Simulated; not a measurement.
Run this with the Python package of the program (0.2.0) and show what comes out.

The script, `dimer.py`:
```python
import dft as az
import numpy as np

FIRST = [
    ('C', (0.4816, -0.1556, 0.2481)),
    ('O', (-0.4816, 0.1556, -0.2481)),
]
SECOND = [
    ('C', (1.3454, 1.9767, 2.2827)),
    ('O', (2.0565, 2.7063, 2.765)),
]

def energy(atoms, ghosts=()):
    molecule = az.Crystal.molecule()
    for symbol, xyz in atoms:
        molecule = molecule.atom(symbol, xyz)
    calc = (
        molecule.calculation()
        .basis(gaussian='cc-pVDZ')
        .correlation('mp2')
    )
    deck = calc.input()
    if ghosts:
        deck = deck.set(az.key.basis.gaussian.ghost_atoms, [{'symbol': s, 'position_ang': list(xyz)} for s, xyz in ghosts])
    return az.Session.from_dict(deck).plan().execute().report['free_energy_ev']


def main() -> None:
    direction = np.array([0.443, 0.6098, 0.6573])
    print('shift (A)   counterpoise-corrected interaction (kcal/mol)')
    for shift in (-0.3, 0.0, 0.4, 1.0, 2.0):
        moved = [(s, tuple(np.round(np.array(xyz) + shift * direction, 4))) for s, xyz in SECOND]
        gain = energy(FIRST + moved) - energy(FIRST, moved) - energy(moved, FIRST)
        print(f'{shift:8.2f} {23.060548 * gain:14.3f}')


if __name__ == '__main__':
    main()
```

Output of `python dimer.py`:
```text
shift (A)   counterpoise-corrected interaction (kcal/mol)
   -0.30          3.162
    0.00          0.940
    0.40          0.008
    1.00         -0.158
    2.00         -0.070
```

The dimer is a generated trial pose of unrelaxed monomers, not a minimum, so the figure is no binding energy, and the basis set is small. It ran for 2.7 s on 1 thread of Arm Neoverse V2, on a shared host, peak memory 0.16 GiB.

(Lines on the test bed's own set-up are left out of the output.)
